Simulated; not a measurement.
The input, for the program:

```yaml
crystal:
  periodic: [false, false, false]
  atoms:
    - {symbol: Mg, position_ang: [0.000000, 0.000000, 1.428326]}
    - {symbol: Mg, position_ang: [0.000000, 0.000000, -1.428326]}
    - {symbol: H, position_ang: [0.000000, 1.252270, 0.000000]}
    - {symbol: H, position_ang: [0.000000, -1.252270, 0.000000]}
basis:
  gaussian: {orbitals: cc-pVDZ}
magnetization: {spin_polarized: false}
hamiltonian: {xc: {name: r2SCAN}}
correlation: {method: mp2, frozen_orbitals: {Mg: 20}}
```

```sh
$ dft run in.yaml --threads 1 --pin off --events-out ev --progress --plain --max-ram 2393MiB
```

Problem. One thing in this input was set wrong on purpose, beside settings that are merely unusual. What is the gravest fault, and what does the program do?

Solution. Wrong frozen-orbital counts. How the run ends: refused.
```
Error: "frozen_orbitals" has no count for H
```

The MP2/cc-pVDZ run behind this (4 atoms in its input) lasted 0.24 s of wall time on one thread of Arm Neoverse V2. The host was shared, and the program was a development build.
